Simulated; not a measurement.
Born–Oppenheimer molecular dynamics of C$_{3}$H$_{2}$O (6 atoms, charge 0, multiplicity 1). It starts from a relaxed structure.

Method: RKS PBE-D4/def2-SVP.

```yaml
ensemble: NVT, Langevin thermostat
time_step: 2 fs
steps_asked: 120
set_temperature: 500 K
friction: 0.01 /fs
seed: 455847
```

Frames 20 fs apart, positions in Å.

Velocities at 0.0 fs (Å/ps):

```
C -0.81 2.96 2.69
C -5.05 0.97 1.15
C -6.14 -0.81 -6.70
O 10.82 -0.28 3.42
H -11.47 -2.06 12.72
H -17.33 -30.62 -32.95
```

```xyz
6
Properties=species:S:1:pos:R:3 time_fs=0.0 energy_less_start_eV=0.000 T=417
C -0.406 0.985 -0.072
C 0.079 -0.201 0.308
C 0.578 -1.388 0.099
O 1.034 -2.480 0.087
H -0.506 1.280 -1.136
H -0.737 1.740 0.667
6
Properties=species:S:1:pos:R:3 time_fs=20.0 energy_less_start_eV=0.131 T=298
C -0.459 0.931 -0.074
C -0.010 -0.264 0.331
C 0.495 -1.428 0.036
O 1.138 -2.436 0.095
H -0.405 1.276 -1.145
H -0.709 1.744 0.678
6
Properties=species:S:1:pos:R:3 time_fs=40.0 energy_less_start_eV=0.220 T=307
C -0.446 0.868 -0.080
C -0.129 -0.344 0.371
C 0.612 -1.446 0.072
O 1.234 -2.437 -0.056
H -0.490 1.062 -1.184
H -0.976 1.679 0.525
6
Properties=species:S:1:pos:R:3 time_fs=60.0 energy_less_start_eV=0.228 T=454
C -0.548 0.663 -0.129
C -0.076 -0.463 0.382
C 0.617 -1.487 0.038
O 1.282 -2.448 -0.200
H -0.059 1.070 -1.037
H -1.151 1.398 0.493
6
Properties=species:S:1:pos:R:3 time_fs=80.0 energy_less_start_eV=0.351 T=427
C -0.607 0.545 -0.091
C -0.182 -0.646 0.375
C 0.765 -1.561 -0.067
O 1.360 -2.624 -0.247
H -0.208 1.084 -0.974
H -1.597 0.921 0.335
6
Properties=species:S:1:pos:R:3 time_fs=100.0 energy_less_start_eV=0.302 T=367
C -0.663 0.303 -0.006
C -0.176 -0.837 0.272
C 0.770 -1.712 -0.053
O 1.405 -2.646 -0.196
H -0.166 1.051 -0.634
H -1.649 0.600 0.449
6
Properties=species:S:1:pos:R:3 time_fs=120.0 energy_less_start_eV=0.113 T=304
C -0.759 0.230 0.076
C -0.191 -0.973 0.269
C 0.757 -1.865 -0.009
O 1.532 -2.779 -0.205
H -0.274 1.020 -0.496
H -1.752 0.571 0.492
6
Properties=species:S:1:pos:R:3 time_fs=140.0 energy_less_start_eV=0.055 T=264
C -0.736 0.124 0.122
C -0.137 -1.050 0.266
C 0.781 -1.917 0.016
O 1.540 -2.824 -0.074
H -0.390 0.941 -0.534
H -1.657 0.473 0.662
6
Properties=species:S:1:pos:R:3 time_fs=160.0 energy_less_start_eV=0.060 T=227
C -0.719 0.047 0.099
C -0.051 -1.067 0.271
C 0.852 -1.988 0.021
O 1.600 -2.897 -0.013
H -0.557 0.799 -0.710
H -1.603 0.363 0.739
6
Properties=species:S:1:pos:R:3 time_fs=180.0 energy_less_start_eV=0.110 T=305
C -0.716 0.064 0.066
C 0.032 -1.032 0.233
C 0.854 -2.020 0.074
O 1.569 -3.009 -0.009
H -0.746 0.611 -0.880
H -1.474 0.426 0.851
6
Properties=species:S:1:pos:R:3 time_fs=200.0 energy_less_start_eV=0.206 T=275
C -0.682 0.085 -0.011
C 0.072 -0.977 0.174
C 0.800 -2.049 0.105
O 1.520 -2.991 0.033
H -0.911 0.442 -0.997
H -0.898 0.572 0.964
6
Properties=species:S:1:pos:R:3 time_fs=220.0 energy_less_start_eV=0.275 T=250
C -0.707 0.153 -0.006
C 0.171 -0.885 0.091
C 0.844 -2.034 0.053
O 1.465 -3.061 0.165
H -1.145 0.207 -0.983
H -0.902 0.777 0.888
```

Of the whole run (240 fs, mean temperature of the second half 276 K): The mean temperature of the second half is 45 % below the set value. A step of 2 fs is long for free X–H stretches (periods near 10 fs) and can bias their spread and the temperature. A run of 0.24 ps of so small a system gives no equilibrium averages.

Run time: 110 s on 1 CPU thread of a shared host.
